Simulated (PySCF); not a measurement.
**[AlH4]− (SMILES [H][Al-]([H])([H])[H]): levels of theory compared**

We compute a comparison of 6 runs (B2PLYP/STO-3G, wB97X-V/STO-3G, NEVPT2(8,8)/STO-3G, CISD/STO-3G, CCSD(T)/STO-3G, UCCSD(T)/STO-3G) of [AlH4]−. Input form: a Python script.

The results are computed with PySCF 2.14.0.

12 further runs of the same task are left out: 1 that didn't finish, 11 set aside as unsound or not needed.

## 1. Starting point

[AlH4]− has 5 atoms, charge -1, and is taken as a singlet. As SMILES, `[H][Al-]([H])([H])[H]`. The Al1–H3 distance was set to 2.931 Å, away from the relaxed value. At this shape a bond of the SMILES string is far longer than usual.

Bond lengths: Al1–H2 1.627 Å, Al1–H4 1.628 Å, Al1–H5 1.628 Å. Angles: H2–Al1–H4 109.4°, H2–Al1–H5 109.6°, H4–Al1–H5 109.6°.

## 2. The energy at B2PLYP/STO-3G (run 1)

job.py reads:

```python
from pyscf import gto, dft, mp

mol = gto.Mole()
mol.atom = '''
Al    -2.317982    -0.023327     0.835786
H     -2.290940    -0.057795     3.910522
H      2.891357     0.024566    -1.044792
H     -3.777719     2.499836    -0.147117
H     -3.765682    -2.528423    -0.211198
'''
mol.unit = 'bohr'
mol.verbose = 3
mol.max_memory = 1860
mol.charge = -1
mol.spin = 0
mol.basis = 'sto-3g'
mol.build()

myscf = dft.RKS(mol, xc='0.53*HF + 0.47*B88, 0.73*LYP')
myscf.grids.level = 5
myscf.conv_tol = 1e-10
myscf.kernel()
if not myscf.converged:
    myscf = myscf.newton().run(myscf.mo_coeff, myscf.mo_occ)

pt = mp.MP2(myscf, frozen=5).run()
etot = myscf.e_tot + 0.27 * pt.e_corr
print('PT2 part  %.8f' % (0.27 * pt.e_corr))
print('Final energy', etot)
```

The run is started by

```console
$ OMP_NUM_THREADS=1 python job.py
```

The program printed:

```text
converged SCF energy = -241.385122608131
E(RMP2) = -241.477065569039  E_corr = -0.0919429609077515
E(SCS-RMP2) = -241.493581732017  E_corr = -0.108459123885543
PT2 part  -0.02482460
Final energy -241.40994720757607
```

It took 1.7 s on 1 thread of Arm Neoverse V2, shared host; peak memory 0.17 GiB.

## 3. A single-point energy at wB97X-V/STO-3G (run 2)

run.py reads:

```python
from pyscf import gto, dft

mol = gto.M(
    atom='''
Al    -2.317982    -0.023327     0.835786
H     -2.290940    -0.057795     3.910522
H      2.891357     0.024566    -1.044792
H     -3.777719     2.499836    -0.147117
H     -3.765682    -2.528423    -0.211198
''',
    charge=-1,
    unit='bohr',
    max_memory=1860,
    verbose=3,
    basis='sto-3g',
)

calc0 = dft.RKS(mol, xc='wb97x-v')
calc0.nlcgrids.level = 1
calc0.conv_tol = 1e-10
calc0.grids.level = 5
calc0.kernel()
if not calc0.converged:
    calc0 = calc0.newton().run(calc0.mo_coeff, calc0.mo_occ)

etot = calc0.e_tot
print('Final energy', etot)
```

The run is started by

```console
$ OMP_NUM_THREADS=1 python run.py
```

The program printed:

```text
converged SCF energy = -241.518022223947
Final energy -241.51802222394684
```

It took 9 s on 1 thread of Arm Neoverse V2, shared host; peak memory 0.17 GiB.

Runs 3 to 5 aren't shown in full; the table further down has their settings and results.

## 4. A single-point energy at UCCSD(T)/STO-3G (run 6)

job.py reads:

```python
from pyscf import gto, scf, cc

molecule = gto.Mole()
molecule.atom = '''
Al  -1.226623  -0.012344   0.442279
H   -1.212313  -0.030584   2.069359
H    1.530040   0.013000  -0.552880
H   -1.999083   1.322856  -0.077851
H   -1.992713  -1.337984  -0.111761
'''
molecule.charge = -1
molecule.spin = 0
molecule.verbose = 3
molecule.max_memory = 1860
molecule.basis = 'sto-3g'
molecule.build()

mf = scf.UHF(molecule)
mf.conv_tol = 1e-10
mf.kernel()
if not mf.converged:
    mf = mf.newton().run(mf.mo_coeff, mf.mo_occ)
for _ in range(3):
    mo, _, stable, _ = mf.stability(return_status=True)
    if stable:
        break
    mf.kernel(mf.make_rdm1(mo, mf.mo_occ))

mycc = cc.CCSD(mf, frozen=5)
mycc.kernel()
e_t = mycc.ccsd_t()
etot = mycc.e_tot + e_t
print('E(%s) = %.9f' % ('CCSD(T)', etot))
```

The run is started by

```console
$ OMP_NUM_THREADS=1 python job.py
```

The program printed:

```text
converged SCF energy = -240.937238482988  <S^2> = 3.907985e-14  2S+1 = 1
<class 'pyscf.scf.uhf.UHF'> wavefunction has an internal instability
converged SCF energy = -240.955547568198  <S^2> = 0.63797086  2S+1 = 1.8846441
<class 'pyscf.scf.uhf.UHF'> wavefunction is stable in the internal stability analysis
E(UCCSD) = -241.0219585297787  E_corr = -0.06641096158110235
UCCSD(T) correction = -0.0014491004999802
E(CCSD(T)) = -241.023407630
```

Wall time 0.74 s (1 thread of Arm Neoverse V2, shared host); peak memory 0.12 GiB.

## 5. All runs side by side

```tsv
run	level	frozen core orbitals	nlc grid	energy (Eh)	HOMO energy (eV)	LUMO energy (eV)	HOMO–LUMO gap (eV)	wall time
1	B2PLYP/STO-3G	5	–	-241.409947	4.74	10.86	6.12	1.7 s
2	wB97X-V/STO-3G	–	1	-241.518022	3.48	11.84	8.36	9 s
3	NEVPT2(8,8)/STO-3G	–	–	-241.030830	3.55	13.00	9.45	2 s
4	CISD/STO-3G	5	–	-241.016729	3.55	13.00	9.45	0.62 s
5	CCSD(T)/STO-3G	5	–	-241.024475	3.55	13.00	9.45	0.68 s
6	UCCSD(T)/STO-3G	5	–	-241.023408	4.37	13.16	8.79	0.74 s
```

## 6. What came out

```
                                                    quantity          value
                                         run 6: total energy  -241.02341 Eh
                  run 6: HOMO energy (Hartree–Fock orbitals)        4.37 eV
                  run 6: LUMO energy (Hartree–Fock orbitals)       13.16 eV
run 6: HOMO–LUMO gap (to an unbound level, set by the basis)        8.79 eV
          run 6: correlation energy (5 core orbitals frozen)      -67.9 mEh
                                       run 6: (T) correction      -1.45 mEh
                    run 6: ⟨S²⟩ of the reference determinant          0.638
                                        run 6: T1 diagnostic          0.103
```

Totals of different functionals can't be ranked against each other. In runs 1, 2, 3, 4, 5, 6 the HOMO lies above zero, so the outermost electron may be held by the basis alone. In run 5 the T1 diagnostic is large, so a single reference may not serve. In runs 1, 2, 3, 4, 5, 6 the basis is minimal, so the values are rough. Spin contamination of the reference: run 6 ⟨S²⟩ = 0.64. Where it is this large, the reference is a mixture of spin states, and values that rest on it are in doubt. All runs together took 15 s, the longest 9 s.
